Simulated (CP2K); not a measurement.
# BCl2 (SMILES Cl[B]Cl): USVWN5/def2-TZVP

What is the energy change on altering one bond length of BCl2 at USVWN5/def2-TZVP? 

The calculation is run with CP2K 2026.2.

3 further runs of the same task are left out: 1 that didn't finish, 2 set aside as unsound or not needed.

**1. The molecule**

BCl2 has 3 atoms, charge 0, and is taken as a doublet. As SMILES, `Cl[B]Cl`. The shape is that of a PBE0-D4/def2-TZVP optimisation.

Bond lengths: Cl1–B2 1.720 Å, B2–Cl3 1.720 Å. Angles: Cl1–B2–Cl3 125.4°.

**2. A single-point energy at USVWN5/def2-TZVP**

gas.inp reads:

```
&GLOBAL
  PROJECT_NAME gas
  RUN_TYPE ENERGY
  PRINT_LEVEL MEDIUM
&END GLOBAL
&FORCE_EVAL
  METHOD QS
  &DFT
    BASIS_SET_FILE_NAME ./def2_tzvp.basis
    POTENTIAL_FILE_NAME POTENTIAL
    MULTIPLICITY 2
    LSD T
    &QS
      METHOD GAPW
      EPS_DEFAULT 1.0E-10
    &END QS
    &MGRID
      CUTOFF 280
      REL_CUTOFF 50
      NGRIDS 4
    &END MGRID
    &POISSON
      PERIODIC NONE
      POISSON_SOLVER MULTIPOLE
    &END POISSON
    &SCF
      SCF_GUESS ATOMIC
      EPS_SCF 1.0E-06
      MAX_SCF 30
      &OT
        MINIMIZER CG
        PRECONDITIONER FULL_ALL
      &END OT
      &OUTER_SCF
        EPS_SCF 1.0E-06
        MAX_SCF 5
      &END OUTER_SCF
    &END SCF
    &XC
      &XC_FUNCTIONAL
        &LDA_X
        &END LDA_X
        &LDA_C_VWN
        &END LDA_C_VWN
      &END XC_FUNCTIONAL
    &END XC
    &PRINT
      &MOMENTS
        PERIODIC F
        REFERENCE COM
        MAX_MOMENT 1
      &END MOMENTS
      &MO_CUBES
        NLUMO 1
        NHOMO -1
        WRITE_CUBE F
      &END MO_CUBES
      &LOWDIN ON
      &END LOWDIN
      &HIRSHFELD OFF
      &END HIRSHFELD
    &END PRINT
  &END DFT
  &SUBSYS
    &CELL
      ABC 7.8 10 7.5
      PERIODIC NONE
    &END CELL
    &COORD
      Cl     4.317700     3.481650     3.801600
      B      3.482300     4.956950     3.514700
      Cl     4.027700     6.518350     3.985300
    &END COORD
    &KIND Cl
      BASIS_SET def2-TZVP
      POTENTIAL ALL
      LEBEDEV_GRID 194
      RADIAL_GRID 100
    &END KIND
    &KIND B
      BASIS_SET def2-TZVP
      POTENTIAL ALL
      LEBEDEV_GRID 194
      RADIAL_GRID 100
    &END KIND
  &END SUBSYS
&END FORCE_EVAL
```

The run is started by

```sh
$ OMP_NUM_THREADS=1 cp2k.psmp -i gas.inp -o gas.out
```

Output:

```text
CP2K| version string:                                       CP2K version 2026.2
[...]
 GLOBAL| Method name                                                        CP2K
[...]
 GLOBAL| Run type                                                         ENERGY
[...]
 DFT| Spin unrestricted (spin-polarized) Kohn-Sham calculation               UKS
 DFT| Multiplicity                                                             2
[...]
 DFT| Charge                                                                   0
[...]
 FUNCTIONAL| LDA_X:
[...]
 FUNCTIONAL| LDA_C_VWN:
[...]
 QS| Method:                                                                GAPW
[...]
 QS| Density cutoff [a.u.]:                                                140.0
[...]
 QS| Relative density cutoff [a.u.]:                                        25.0
[...]
                             - Atoms:                                          3
[...]
                             - Spherical basis functions:                    105
[...]
 Number of electrons:                                                         20
[...]
     1 OT CG       0.15E+00    0.5     0.22547206      -896.0814853383 -8.96E+02
[...]
    11 OT CG       0.30E+00    0.6     0.00000076      -942.0467689202 -2.41E-09
  *** SCF run converged in    11 steps ***
[...]
  Overlap energy of the core charge distribution:               0.00000273970539
  Self energy of the core charge distribution:               -413.93719060222548
  Core Hamiltonian energy:                                   -537.70323867381614
  Hartree energy:                                              69.81581533734601
  Exchange-correlation energy:                                -11.51356193874576
[...]
                     Mulliken Population Analysis
 #  Atom  Element  Kind  Atomic population (alpha,beta) Net charge  Spin moment
       1     Cl       1         8.524391     8.475200     0.000408     0.049191
       2     B        2         2.951127     2.049472    -0.000599     0.901654
       3     Cl       1         8.524482     8.475328     0.000190     0.049155
 # Total charge and spin       20.000000    19.000000     0.000000     1.000000
[...]
  Dipole moment [Debye]
    X=  0.4513364E+00 Y=  0.2757109E-01 Z=  0.2470369E+00  Total=      0.5152591
[...]
 WARNING : did not converge in ot_eigensolver
 number of iterations          299  exceeded maximum
 current gradient / target gradient   2.2775826993646047E-005  /    1.0000000000000001E-005
[...]
 HOMO - LUMO gap [eV] :    4.859778
 ENERGY| Total FORCE_EVAL ( QS ) energy [hartree]           -942.046768920205977
[...]
```

Wall time 41 s (1 thread of Arm Neoverse V2, shared host); peak memory 0.4 GiB.

**3. The distorted shape, same level**

job.inp reads:

```
&global
  project job
  run_type ENERGY
  print_level MEDIUM
&end

&force_eval
  method Quickstep
  &dft
    basis_set_file_name ./def2_tzvp.basis
    potential_file_name POTENTIAL
    multiplicity 2
    uks T
    &qs
      method GAPW
      eps_default 1.0E-10
    &end
    # real-space grids
    &mgrid
      cutoff 280
      rel_cutoff 50
      ngrids 4
    &end
    &poisson
      periodic NONE
      poisson_solver MULTIPOLE
    &end
    &scf
      scf_guess ATOMIC
      eps_scf 1.0E-06
      max_scf 30
      &ot
        minimizer CG
        preconditioner FULL_ALL
      &end
      &outer_scf
        eps_scf 1.0E-06
        max_scf 10
      &end
    &end
    # exchange and correlation
    &xc
      &xc_functional
        &lda_x
        &end
        &lda_c_vwn
        &end
      &end
    &end
    # extra output
    &print
      &moments
        periodic F
        reference COM
        max_moment 1
      &end
      &mo_cubes
        nlumo 3
        nhomo -1
        write_cube F
      &end
      &lowdin ON
      &end
      &hirshfeld OFF
      &end
    &end
  &end
  &subsys
    &cell
      abc 7.8 10.8 7.7
      periodic NONE
    &end
    &coord
      Cl     0.098814    -2.306260    -0.205288
      B     -0.736586    -0.830960    -0.492188
      Cl     0.081500     1.511100     0.213700
    &end
    &topology
      &center_coordinates
      &end
    &end
    &kind Cl
      basis_set def2-TZVP
      potential ALL
      lebedev_grid 194
      radial_grid 100
    &end
    &kind B
      basis_set def2-TZVP
      potential ALL
      lebedev_grid 194
      radial_grid 100
    &end
  &end
&end
```

The run is started by

```sh
$ OMP_NUM_THREADS=1 cp2k.psmp -i job.inp > job.out 2>&1
```

Output:

```text
CP2K| version string:                                       CP2K version 2026.2
[...]
 GLOBAL| Method name                                                        CP2K
[...]
 GLOBAL| Run type                                                         ENERGY
[...]
 DFT| Spin unrestricted (spin-polarized) Kohn-Sham calculation               UKS
 DFT| Multiplicity                                                             2
[...]
 DFT| Charge                                                                   0
[...]
 FUNCTIONAL| LDA_X:
[...]
 FUNCTIONAL| LDA_C_VWN:
[...]
 QS| Method:                                                                GAPW
[...]
 QS| Density cutoff [a.u.]:                                                140.0
[...]
 QS| Relative density cutoff [a.u.]:                                        25.0
[...]
                             - Atoms:                                          3
[...]
                             - Spherical basis functions:                    105
[...]
 Number of electrons:                                                         20
[...]
     1 OT CG       0.15E+00    0.6     0.21605901      -896.6733458227 -8.97E+02
[...]
    18 OT CG       0.71E-01    0.7     0.00000078      -941.9544328014 -4.56E-11
  *** SCF run converged in    18 steps ***
[...]
  Overlap energy of the core charge distribution:               0.00000137051311
  Self energy of the core charge distribution:               -413.93719060222548
  Core Hamiltonian energy:                                   -538.04809968063432
  Hartree energy:                                              70.16749037946406
  Exchange-correlation energy:                                -11.35301733818109
[...]
                     Mulliken Population Analysis
 #  Atom  Element  Kind  Atomic population (alpha,beta) Net charge  Spin moment
       1     Cl       1         8.457595     8.428440     0.113965     0.029154
       2     B        2         2.755175     2.090231     0.154594     0.664944
       3     Cl       1         8.787231     8.481329    -0.268559     0.305902
 # Total charge and spin       20.000000    19.000000     0.000000     1.000000
[...]
  Dipole moment [Debye]
    X= -0.2641408E+00 Y= -0.4094459E+01 Z= -0.6154827E+00  Total=      4.1488773
[...]
 WARNING : did not converge in ot_eigensolver
 number of iterations          299  exceeded maximum
 current gradient / target gradient   6.2338885940500525E-005  /    1.0000000000000001E-005
[...]
 HOMO - LUMO gap [eV] :    1.319443
 ENERGY| Total FORCE_EVAL ( QS ) energy [hartree]           -941.954432801366011
[...]
```

It took 53 s on 1 thread of Arm Neoverse V2, shared host; peak memory 0.44 GiB.

**4. What came out**

At USVWN5/def2-TZVP:

| quantity | value |
| --- | --- |
| first shape: total energy | -942.04677 Eh |
| first shape: dipole moment | 0.52 D |
| first shape: HOMO energy (highest over α and β) | -4.97 eV |
| first shape: LUMO energy (lowest over α and β) | -3.36 eV |
| first shape: ⟨S²⟩ | 0.753 |
| distorted shape: total energy | -941.95443 Eh |
| distorted shape: dipole moment | 4.15 D |
| distorted shape: HOMO energy (highest over α and β) | -6.66 eV |
| distorted shape: LUMO energy (lowest over α and β) | -5.50 eV |
| distorted shape: ⟨S²⟩ | 0.755 |
| energy change with the B2–Cl3 bond stretched from 1.720 to 2.579 Å | 2.513 eV |

With the B2–Cl3 bond stretched from 1.720 to 2.579 Å the energy rises by 2.51 eV (242 kJ/mol). The first shape isn't relaxed at this level, so the change isn't measured from a minimum.
